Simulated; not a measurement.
Input file:

```yaml
crystal:
  periodic: [false, false, false]
  atoms:
    - {symbol: In, position_ang: [0.000000, 0.000000, 0.000000]}
    - {symbol: H, position_ang: [0.000000, 0.000000, -1.462221]}
    - {symbol: H, position_ang: [0.000000, 0.000000, 1.462221]}
basis:
  gaussian: {orbitals: def2-TZVPP}
total_charge: 1
correlation: {active_space: {ras: {orbitals: [2, 0, 67], electrons: 4, max_holes: 2, max_particles: 2}, fixed_orbitals: true}}
scf: {lower_state_search: off}
output: {forces: true}
```

```sh
$ dft run in.yaml --threads 1 --pin off --events-out ev --progress --plain --max-ram 2393MiB
```

The program prints:

```
these checks for a lower state are left out or cut short: starts, cluster_reference, orbital_swaps, neighbouring_geometries, increment
637 factors; integrals over basis functions are off by at most 1.1e-3 eV
mean field evaluation 1: about -5171.6398 eV, gradient 1.0e1 eV
mean field evaluation 2: about -5171.6402 eV, gradient 1.0e1 eV
mean field evaluation 4: about -5171.9455 eV, gradient 5.7e-1 eV
mean field evaluation 8: about -5171.9465 eV, gradient 9.5e-5 eV
mean field -5171.94653974 eV, -190.0655296641 hartree, gradient 5.2e-7 eV, S^2 0.000000; 0 other end points of the search recorded, 0 dependent functions left out
reference -5171.94653974 eV, -190.0655296641 hartree; 11, 11 occupied and 67, 67 virtual orbitals, 637 factors
state -5173.69054463 eV, -190.1296206618 hartree
the calculation of the forces begins
Total energy: -5173.69054463 eV, -190.1296206618 hartree
Atom 0 at     0.000000     0.000000     0.000000 Å, force     0.000000     0.000000    -0.000000 eV/Å
Atom 1 at     0.000000     0.000000    -1.462221 Å, force    -0.000000    -0.000000    -5.246731 eV/Å
Atom 2 at     0.000000     0.000000     1.462221 Å, force     0.000000    -0.000000     5.246731 eV/Å
Dipole moment:     0.000000    -0.000000    -0.000000 e Å
Checks for a lower state left out: starts, cluster_reference, orbital_swaps, neighbouring_geometries, increment
```

Natural occupations: 1.9670 1.9582 0.0233 0.0105 0.0105 0.0073 0.0058 0.0058 0.0033 0.0028 0.0015 0.0015 0.0003 0.0002 0.0002 0.0002 0.0002 0.0001 0.0001 0.0001 0.0001 0.0001 0.0001 0.0001.

Forces (eV/Å):
```
In   0.000  0.000  0.000
H    0.000  0.000 -5.247
H    0.000  0.000  5.247
```

Ran on 1 thread of Intel Xeon, shared host: 27 s wall, 0.66 GiB peak host memory.
